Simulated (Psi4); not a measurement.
# BH2Cl (SMILES BCl): MP3/def2-TZVP

Aim: the vertical ionisation energy of BH2Cl at MP3/def2-TZVP, from 2 runs. 

Program for the calculation: Psi4 1.11.

2 further runs of the same task are left out: 2 set aside as unsound or not needed.

## (1) The molecule

BH2Cl: 4 atoms, total charge 0, spin state singlet. SMILES: `BCl`. Geometry: relaxed at PBE0-D4/def2-TZVP.

Bond lengths: B1–Cl2 1.733 Å, B1–H3 1.190 Å, B1–H4 1.190 Å. Angles: Cl2–B1–H3 118.1°, Cl2–B1–H4 118.1°, H3–B1–H4 123.7°.

## (2) A single-point energy at MP3/def2-TZVP

job.py

```python
import psi4

psi4.set_memory(1600000000)
psi4.set_num_threads(1)
psi4.set_output_file('run.log', False)

molecule = psi4.geometry("""
0 1
B     -0.116700     0.021700    -0.075300
Cl     1.365000    -0.395300     0.721200
H     -1.106200    -0.559500     0.240400
H     -0.086600     0.872800    -0.906600
symmetry c1
no_reorient
no_com
""")

psi4.set_options(dict(puream=True, e_convergence=1e-09, d_convergence=1e-08, scf_type='pk', num_frozen_docc=6, mp_type='conv'))

E, wfn = psi4.energy('mp3/def2-TZVP', return_wfn=True)
print(f'total energy {E:.8f} hartree = {E * 27.211386:.5f} eV')
```

Command:

```
$ python job.py
```

run.log, cut to the lines that bear on the results:

```text
[...]
  Running in c1 symmetry.
[...]
  Nuclear repulsion =   37.783015982108239
[...]
  Multiplicity = 1
[...]
  Nalpha       = 12
  Nbeta        = 12
[...]
    Number of basis functions: 80
[...]
   @RHF iter   1:  -485.37728203678097   -5.40875e-01   1.96875e-03 ADIIS/DIIS
[...]
   @RHF iter  10:  -485.39000793578572   -2.52385e-11   7.75526e-09 DIIS
[...]
    Orbital Energies [Eh]
    ---------------------
    Doubly Occupied:
       1A   -104.836739     2A    -10.566914     3A     -8.033611
       4A     -8.032758     5A     -8.032370     6A     -7.663904
       7A     -1.118525     8A     -0.706906     9A     -0.566365
      10A     -0.543270    11A     -0.488173    12A     -0.439372
[...]
  @RHF Final Energy:  -485.39000793578572
   => Energetics <=
    Nuclear Repulsion Energy =             37.7830159821082390
    One-Electron Energy =                -744.2882294516972479
    Two-Electron Energy =                 221.1152055338032199
    Total Energy =                       -485.3900079357857749
[...]
 Multipole Moments:
 ------------------------------------------------------------------------------------
     Multipole            Electronic (a.u.)      Nuclear  (a.u.)        Total (a.u.)
 ------------------------------------------------------------------------------------
 L = 1.  Multiply by 2.5417464519 to convert [e a0] to [Debye]
 Dipole X            :        -40.7903956           40.4943742           -0.2960213
 Dipole Y            :         11.9854156          -11.9020621            0.0833535
 Dipole Z            :        -21.3575590           21.1983808           -0.1591782
 Magnitude           :                                                    0.3462862
[...]
	SCS-MP2 Total Energy (a.u.)        :  -485.67872652168177
	SOS-MP2 Total Energy (a.u.)        :  -485.68001152085043
[...]
	SOS-PI-MP2 Total Energy (a.u.)     :  -485.70231948893235
[...]
	MP2 Total Energy (a.u.)            :  -485.67615652334462
[...]
	SCS-MP3 Total Energy (a.u.)        :  -485.68630801047732
[...]
	MP3 Total Energy (a.u.)            :  -485.70648247852694
[...]
```

On the terminal:

```text
total energy -485.70648248 hartree = -13216.74658 eV
```

Run time: 4.5 s. Hardware: 1 thread of Intel Xeon 6975P-C (Granite Rapids), shared host; peak memory 0.54 GiB.

## (3) The doublet cation, same level

bclh2.inp

```
memory 1600 MB

molecule molecule1 {
  1 2
  B     -0.116700     0.021700    -0.075300
  Cl     1.365000    -0.395300     0.721200
  H     -1.106200    -0.559500     0.240400
  H     -0.086600     0.872800    -0.906600
  symmetry c1
}

set {
  basis           def2-TZVP
  reference       uhf
  puream          true
  e_convergence   1e-09
  d_convergence   1e-08
  scf_type        pk
  num_frozen_docc 6
  maxiter         200
  mp_type         conv
}

e, wfn = energy('mp3', return_wfn=True)
```

Command:

```
$ psi4 bclh2.inp bclh2.out -n 1
```

bclh2.out, cut to the lines that bear on the results:

```text
[...]
  Running in c1 symmetry.
[...]
  Nuclear repulsion =   37.783015982108225
[...]
  Multiplicity = 2
[...]
  Nalpha       = 12
  Nbeta        = 11
[...]
    Number of basis functions: 80
[...]
   @UHF iter   1:  -484.93953915785750   -1.03132e-01   2.52973e-03 DIIS/ADIIS
[...]
   @UHF iter  15:  -484.99684852714182   -4.37694e-12   6.34066e-09 DIIS
[...]
   @S^2 Observed:                7.652325985E-01
[...]
  @UHF Final Energy:  -484.99684852714182
   => Energetics <=
    Nuclear Repulsion Energy =             37.7830159821082248
    One-Electron Energy =                -736.0404256057433940
    Two-Electron Energy =                 213.2605610964933192
    Total Energy =                       -484.9968485271417649
  UHF NO Occupations:
  HONO-2 :   10  A 1.9977597
  HONO-1 :   11  A 1.9957299
[...]
 Multipole Moments:
 ------------------------------------------------------------------------------------
     Multipole            Electronic (a.u.)      Nuclear  (a.u.)        Total (a.u.)
 ------------------------------------------------------------------------------------
 L = 1.  Multiply by 2.5417464519 to convert [e a0] to [Debye]
 Dipole X            :          1.7983285           -2.2620037           -0.4636752
 Dipole Y            :         -0.5060157            0.6365030            0.1304874
 Dipole Z            :          0.9665828           -1.2158337           -0.2492508
 Magnitude           :                                                    0.5423538
[...]
	SCS-MP2 Total Energy (a.u.)        :  -485.24938218941384
	SOS-MP2 Total Energy (a.u.)        :  -485.25159274504830
[...]
	SOS-PI-MP2 Total Energy (a.u.)     :  -485.27118845411798
[...]
	MP2 Total Energy (a.u.)            :  -485.24496107814480
[...]
	SCS-MP3 Total Energy (a.u.)        :  -485.25782163377590
[...]
	MP3 Total Energy (a.u.)            :  -485.27871885559301
[...]
```

It took 9.6 s on 1 thread of Intel Xeon 6975P-C (Granite Rapids), shared host; peak memory 0.56 GiB.

## (4) What came out

At MP3/def2-TZVP, 6 core orbitals frozen:

| quantity | value |
| --- | --- |
| singlet BH2Cl: total energy | -485.70648 Eh |
| singlet BH2Cl: HOMO energy (Hartree–Fock orbitals) | -11.96 eV |
| singlet BH2Cl: LUMO energy (Hartree–Fock orbitals) | 1.71 eV |
| singlet BH2Cl: HOMO–LUMO gap (Hartree–Fock orbitals) | 13.67 eV |
| singlet BH2Cl: correlation energy (6 core orbitals frozen) | -316.5 mEh |
| doublet cation: total energy | -485.27872 Eh |
| doublet cation: HOMO energy (Hartree–Fock orbitals) (highest over α and β) | -20.95 eV |
| doublet cation: LUMO energy (Hartree–Fock orbitals) (lowest over α and β) | -9.41 eV |
| doublet cation: correlation energy (6 core orbitals frozen) | -281.9 mEh |
| doublet cation: ⟨S²⟩ of the reference determinant | 0.765 |
| vertical ionisation energy (to the doublet cation) | 11.640 eV |

**Reading.** Removing an electron at fixed nuclei costs 11.64 eV (268 kcal/mol).
